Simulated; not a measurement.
# Loss of H2O: C3H5O → C3H3 + H2O

Species: C3H5O `C=CC[O]`, doublet; C3H3 (propargyl radical) `[CH]=C=C`, doublet; H2O (water) `O`, singlet. 

Shapes, held fixed at every level: PBE0-D4/def2-TZVP. Flexible molecules stand in one conformer, not always the lowest. Programs: an electronic-structure code. The zero-point and thermal change to 298 K, harmonic and unscaled (PBE0-D4/def2-TZVP), is -13.0 kJ/mol.

| level | kind | ΔH(298 K) (kJ/mol) | core time (sum over the molecules) |
| --- | --- | --- | --- |
| HF/def2-SVP | Hartree–Fock | +63.3 | – |
| HF/def2-TZVPP | Hartree–Fock | +41.9 | – |
| PBE-D4/def2-TZVPP | GGA | +31.3 | 21 s |
| B3LYP-D4/def2-TZVPP | global hybrid | +24.0 | 38 s |
| PBE0-D4/def2-TZVPP | global hybrid | +40.8 | 31 s |
| wB97M-V/def2-TZVPP | range-separated hybrid | +29.9 | 2.2 min |
| B2PLYP/def2-TZVPP | double hybrid | +13.4 | 40 s |

B2PLYP/def2-TZVPP gives ΔH(298 K) = +13.4 kJ/mol; the levels span +13.4 to +63.3. The median of the levels is +31.3. No measured value is set beside it here. Spin contamination: C3H3 (⟨S²⟩ up to 0.96). Open shells run unrestricted unless RO is named. Core time is wall time times threads, on shared x86 and Arm servers, and rough.

Run times: 24 timed runs behind this (inputs of 3 to 9 atoms) took 0.15 s to 3 min of wall time each (median 1.1 s), on 2 to 4 threads of Arm Neoverse V2 (where recorded). Some hosts were shared with other jobs. The program was a development build.
